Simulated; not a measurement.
Working through the interaction energy of a dimer with the counterpoise correction of CO

With the DFT code, driven from Python.

The cells in order, each with its output:

```python
import dft as az
import numpy as np
```

```python
FIRST = [
    ('C', (0.0, 0.0, -0.655)),
    ('O', (0.0, 0.0, 0.655)),
]
SECOND = [
    ('C', (-0.0276, 0.2929, -3.3773)),
    ('O', (1.2024, 0.2037, -2.9352)),
]

def energy(atoms, ghosts=()):
    molecule = az.Crystal.molecule()
    for symbol, xyz in atoms:
        molecule = molecule.atom(symbol, xyz)
    calc = (
        molecule.calculation()
        .basis(gaussian='def2-SVP')
        .functional('B3LYP')
    )
    deck = calc.input()
    if ghosts:
        deck = deck.set(az.key.basis.gaussian.ghost_atoms, [{'symbol': s, 'position_ang': list(xyz)} for s, xyz in ghosts])
    return az.Session.from_dict(deck).plan().execute().report['free_energy_ev']
```

```python
# monomers in their own basis and in the basis of the dimer
direction = np.array([0.1824, 0.0771, -0.9802])
print('shift (A)   counterpoise-corrected interaction (kJ/mol)')
for shift in (-0.3, 0.0, 0.4, 1.0, 2.0):
    moved = [(s, tuple(np.round(np.array(xyz) + shift * direction, 4))) for s, xyz in SECOND]
    gain = energy(FIRST + moved) - energy(FIRST, moved) - energy(moved, FIRST)
    print(f'{shift:8.2f} {96.485332 * gain:14.3f}')
```

    shift (A)   counterpoise-corrected interaction (kJ/mol)
       -0.30         92.216
        0.00         36.550
        0.40          9.564
        1.00          1.085
        2.00         -0.003

Reading the output:
- The dimer is a generated trial pose of unrelaxed monomers, not a minimum, so the figure is no binding energy, and the basis set is small.
- b3lyp holds the VWN-RPA fit, as in Gaussian; the form of ORCA and Turbomole is b3lyp5.
- This level lacks the dispersion part of the attraction (electrostatics and induction are there), which can decide the sign where the interaction is weak.
- Run time: 7.9 s on 1 thread of Arm Neoverse V2, on a shared host, peak memory 0.17 GiB.
